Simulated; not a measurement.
Reaction: C2H4Cl2 (SMILES C(CCl)Cl) → C2H4Cl (SMILES [CH2]CCl, doublet) + Cl (doublet) (the C-Cl bond breaks)
Each species at its own B3LYP-D3(BJ)/def2-TZVP minimum, one conformer.

Total energies in hartree. Radicals and triplets start from unrestricted determinants; spin-orbit coupling is neglected. Correlated methods leave the cores frozen. No relativity.

```csv
species,HF/cc-pV(T+d)Z,CCSD(T)/cc-pV(T+d)Z,HF/cc-pV(Q+d)Z,CCSD(T)/cc-pV(Q+d)Z,CCSD(T)/cc-pV(D+d)Z,CCSDT(Q)/cc-pV(D+d)Z
1: C2H4Cl2 (SMILES ClCCCl),-997.13711,-997.94630,-997.14940,-998.01734,-997.71164,-997.71381
"2: C2H4Cl (SMILES [CH2]CCl, doublet)",-537.56679,-538.13897,-537.57552,-538.18557,-537.98044,-537.98222
3: Cl (doublet),-459.48556,-459.67356,-459.48916,-459.69449,-459.60403,-459.60445
```

### Question
Work out the bond dissociation energy (enthalpy at 298 K, B3LYP-D3(BJ) rigid-rotor harmonic-oscillator terms) in kcal/mol: take Hartree-Fock from cc-pV(Q+d)Z, extrapolate the CCSD(T) correlation energy as X^-3 (X = 3, 4), and add CCSDT(Q) - CCSD(T) in cc-pV(D+d)Z. The further terms named in the bracket sum to -0.00432 hartree. 1 hartree = 627.51 kcal/mol.

### Answer

Species 1: correlation (64·(-0.86794) - 27·(-0.80919))/37 = -0.91081; step -0.00217; E1 = -997.14940 + (-0.91081) + (-0.00217) = -998.06238
Species 2: correlation (64·(-0.61005) - 27·(-0.57218))/37 = -0.63768; step -0.00178; E2 = -537.57552 + (-0.63768) + (-0.00178) = -538.21498
Species 3: correlation (64·(-0.20533) - 27·(-0.18800))/37 = -0.21798; step -0.00042; E3 = -459.48916 + (-0.21798) + (-0.00042) = -459.70756
-1·E1 +1·E2 +1·E3 -0.00432 = 0.13552 hartree = 85.0 kcal/mol.
